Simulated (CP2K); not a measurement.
# AM1 run of AlH2O (SMILES [OH][AlH])

What is the energy change on altering one bond length of AlH2O at AM1? 

Program for the calculation: CP2K 2026.2.

1 further run of the same task is left out (set aside as unsound or not needed).

**1. The molecule**

AlH2O has 4 atoms, charge 0, and is taken as a doublet. SMILES: `[OH][AlH]`. The shape comes from GFN2-xTB, which is rough for such elements, and wasn't checked as a minimum.

Bond lengths: O1–Al2 1.646 Å, O1–H3 0.950 Å, Al2–H4 1.585 Å. Angles: O1–Al2–H4 120.9°, Al2–O1–H3 175.3°.

**2. Energy and forces at AM1**

run.inp reads:

```
&GLOBAL
   PROJECT_NAME run
   RUN_TYPE ENERGY_FORCE
   PRINT_LEVEL MEDIUM
&END GLOBAL
&FORCE_EVAL
   METHOD Quickstep
   &DFT
      MULTIPLICITY 2
      UNRESTRICTED_KOHN_SHAM T
      ! Quickstep
      &QS
         METHOD AM1
         EPS_DEFAULT 1.0E-10
         &SE
            &COULOMB
               CUTOFF [angstrom] 50
               RC_RANGE [angstrom] 0
            &END COULOMB
            &EXCHANGE
               CUTOFF [angstrom] 50
               RC_RANGE [angstrom] 0
            &END EXCHANGE
         &END SE
      &END QS
      ! isolated system
      &POISSON
         PERIODIC NONE
         POISSON_SOLVER ANALYTIC
      &END POISSON
      ! self-consistent field
      &SCF
         SCF_GUESS ATOMIC
         EPS_SCF 1.0E-07
         MAX_SCF 100
         ADDED_MOS 2
         &DIAGONALIZATION
            ALGORITHM STANDARD
         &END DIAGONALIZATION
         &MIXING
            METHOD DIRECT_P_MIXING
            ALPHA 0.4
         &END MIXING
      &END SCF
      &PRINT
         &MOMENTS
            PERIODIC F
            REFERENCE COM
            MAX_MOMENT 1
         &END MOMENTS
         &MO ON
            ENERGIES T
            OCCUPATION_NUMBERS T
            NDIGITS 6
            &EACH
               QS_SCF 0
            &END EACH
            ADD_LAST NUMERIC
         &END MO
         &HIRSHFELD OFF
         &END HIRSHFELD
      &END PRINT
   &END DFT
   ! structure
   &SUBSYS
      ! box in angstrom
      &CELL
         ABC 16.9 19.1 17.8
         PERIODIC NONE
      &END CELL
      &COORD
         O      0.228190    -0.699360     0.460150
         Al     0.213420     0.901150     0.074930
         H      0.188420    -1.634770     0.621700
         H     -0.630030     1.432980    -1.156780
      &END COORD
      &TOPOLOGY
         &CENTER_COORDINATES
         &END CENTER_COORDINATES
      &END TOPOLOGY
   &END SUBSYS
   ! extra output
   &PRINT
      &FORCES ON
      &END FORCES
   &END PRINT
&END FORCE_EVAL
```

Started as:

```
$ OMP_NUM_THREADS=1 cp2k.psmp run.inp > run.out
```

The log of the run:

```text
CP2K| version string:                                       CP2K version 2026.2
[...]
 GLOBAL| Method name                                                        CP2K
[...]
 GLOBAL| Run type                                                   ENERGY_FORCE
[...]
                             - Atoms:                                          4
[...]
                             - Spherical basis functions:                     10
[...]
 Number of electrons:                                                          6
[...]
     1 P_Mix/Diag. 0.40E+00    0.0     0.53813042       -12.3232712021 -1.23E+01
[...]
    25 DIIS/Diag.  0.82E-07    0.0     0.00000010       -14.5810541951 -1.05E-13
  *** SCF run converged in    25 steps ***
  Core-core repulsion energy [eV]:                            264.69135287184258
  Core Hamiltonian energy [eV]:                              -661.24425911595358
  Two-electron integral energy [eV]:                           -0.43551298357015
  Electronic energy [eV]:                                    -661.46201560773864
  Total energy [eV]:                                         -396.77066273589605
  Atomic reference energy [eV]:                               395.86163661279369
  Heat of formation [kcal/mol]:                               -20.96264205311373
[...]
 SE_DIPOLE| Moment [Debye]          0.01537009       1.37267497      -0.29375754
 SE_DIPOLE| Derivative [a.u.]       0.00000000       0.00000000       0.00000000
 ENERGY| Total FORCE_EVAL ( QS ) energy [hartree]            -14.581054195091962
 FORCES| Atomic forces [hartree/bohr]
 FORCES|   Atom     x               y               z               |f|
 FORCES|      1  1.19779663E-03 -1.03240538E-02  3.93502091E-03   1.11132890E-02
 FORCES|      2 -1.66041063E-02  3.58253039E-03 -2.26723340E-02   2.83295888E-02
 FORCES|      3 -3.47062252E-04  1.61033769E-02 -4.13717957E-03   1.66299565E-02
 FORCES|      4  1.57533719E-02 -9.36185345E-03  2.28744927E-02   2.93096476E-02
 FORCES| Sum    -1.38777878E-17  1.94289029E-16  2.77555756E-17
 FORCES| Total atomic force                                       1.96751599E-16
[...]
```

It took 1.2 s on 1 thread of Intel Xeon Platinum 8488C (Sapphire Rapids), shared host; peak memory 0.19 GiB.

**3. The distorted shape**

molecule.inp reads:

```
&FORCE_EVAL
  METHOD QUICKSTEP
  &DFT
    MULTIPLICITY 2
    UKS T
    ! Quickstep
    &QS
      METHOD AM1
      EPS_DEFAULT 1.0E-10
      &SE
        &COULOMB
          CUTOFF [angstrom] 50
          RC_RANGE [angstrom] 0
        &END COULOMB
        &EXCHANGE
          CUTOFF [angstrom] 50
          RC_RANGE [angstrom] 0
        &END EXCHANGE
      &END SE
    &END QS
    ! isolated system
    &POISSON
      PERIODIC NONE
      POISSON_SOLVER ANALYTIC
    &END POISSON
    ! self-consistent field
    &SCF
      SCF_GUESS ATOMIC
      EPS_SCF 1.0E-07
      MAX_SCF 100
      ADDED_MOS 2
      &DIAGONALIZATION
        ALGORITHM STANDARD
      &END DIAGONALIZATION
      &MIXING
        METHOD DIRECT_P_MIXING
        ALPHA 0.4
      &END MIXING
    &END SCF
    ! extra output
    &PRINT
      &MOMENTS
        PERIODIC F
        REFERENCE COM
        MAX_MOMENT 1
      &END MOMENTS
      &MO ON
        ENERGIES T
        OCCUPATION_NUMBERS T
        NDIGITS 6
        &EACH
          QS_SCF 0
        &END EACH
        ADD_LAST NUMERIC
      &END MO
      &HIRSHFELD OFF
      &END HIRSHFELD
    &END PRINT
  &END DFT
  &SUBSYS
    &CELL
      ABC 16.9 19.2 17.8
      PERIODIC NONE
    &END CELL
    &COORD
      O      0.229667    -0.859401     0.498670
      Al     0.213420     0.901150     0.074930
      H      0.189897    -1.794811     0.660220
      H     -0.630030     1.432980    -1.156780
    &END COORD
    &TOPOLOGY
      &CENTER_COORDINATES
      &END CENTER_COORDINATES
    &END TOPOLOGY
  &END SUBSYS
  ! extra output
  &PRINT
    &FORCES ON
    &END FORCES
  &END PRINT
&END FORCE_EVAL

&GLOBAL
  PROJECT molecule
  RUN_TYPE ENERGY_FORCE
  PRINT_LEVEL MEDIUM
&END GLOBAL
```

Started as:

```
$ OMP_NUM_THREADS=1 cp2k.psmp -i molecule.inp > molecule.out 2>&1
```

The log of the run:

```text
CP2K| version string:                                       CP2K version 2026.2
[...]
 GLOBAL| Method name                                                        CP2K
[...]
 GLOBAL| Run type                                                   ENERGY_FORCE
[...]
                             - Atoms:                                          4
[...]
                             - Spherical basis functions:                     10
[...]
 Number of electrons:                                                          6
[...]
     1 P_Mix/Diag. 0.40E+00    0.0     0.54610938       -12.3842387602 -1.24E+01
[...]
    25 DIIS/Diag.  0.70E-07    0.0     0.00000009       -14.5621161105 -1.76E-13
  *** SCF run converged in    25 steps ***
  Core-core repulsion energy [eV]:                            253.95316631348496
  Core Hamiltonian energy [eV]:                              -663.62206905789185
  Two-electron integral energy [eV]:                           26.82714299794593
  Electronic energy [eV]:                                    -650.20849755891891
  Total energy [eV]:                                         -396.25533124543392
  Atomic reference energy [eV]:                               395.86163661279369
  Heat of formation [kcal/mol]:                                -9.07881462647501
[...]
 SE_DIPOLE| Moment [Debye]          0.00780020       0.36230600      -0.07280389
 SE_DIPOLE| Derivative [a.u.]       0.00000000       0.00000000       0.00000000
 ENERGY| Total FORCE_EVAL ( QS ) energy [hartree]            -14.562116110458822
 FORCES| Atomic forces [hartree/bohr]
 FORCES|   Atom     x               y               z               |f|
 FORCES|      1  7.42085397E-04  8.54567868E-02 -1.85583578E-02   8.74518482E-02
 FORCES|      2 -1.55976737E-02 -9.30865608E-02  7.46483224E-04   9.43872474E-02
 FORCES|      3 -1.03330508E-03  1.82654586E-02 -5.53206498E-03   1.91127822E-02
 FORCES|      4  1.58888934E-02 -1.06356846E-02  2.33439396E-02   3.01747284E-02
 FORCES| Sum     0.00000000E+00  1.11022302E-16  5.55111512E-17
 FORCES| Total atomic force                                       1.24126708E-16
[...]
```

It took 1.3 s on 1 thread of Intel Xeon Platinum 8488C (Sapphire Rapids), shared host; peak memory 0.19 GiB.

**4. What came out**

At AM1:

```
                                                          quantity           value
                                         first shape: total energy    -14.58105 Eh
                                        first shape: dipole moment          1.40 D
                   first shape: HOMO energy (highest over α and β)        -7.69 eV
                    first shape: LUMO energy (lowest over α and β)        -0.54 eV
            first shape: heat of formation at this unrelaxed shape  -21.0 kcal/mol
                             first shape: largest force on an atom      1.507 eV/Å
                                     distorted shape: total energy    -14.56212 Eh
                                    distorted shape: dipole moment          0.37 D
               distorted shape: HOMO energy (highest over α and β)        -7.98 eV
                distorted shape: LUMO energy (lowest over α and β)        -0.85 eV
        distorted shape: heat of formation at this unrelaxed shape   -9.1 kcal/mol
                         distorted shape: largest force on an atom      4.854 eV/Å
energy change with the O1–Al2 bond stretched from 1.646 to 1.811 Å        0.515 eV
```

What this shows: With the O1–Al2 bond stretched from 1.646 to 1.811 Å the energy rises by 0.52 eV (11.9 kcal/mol). The first shape isn't relaxed at this level, so the change isn't measured from a minimum. The largest force (first shape) is 1.51 eV/Å: the shape isn't a stationary point for this species at this level.
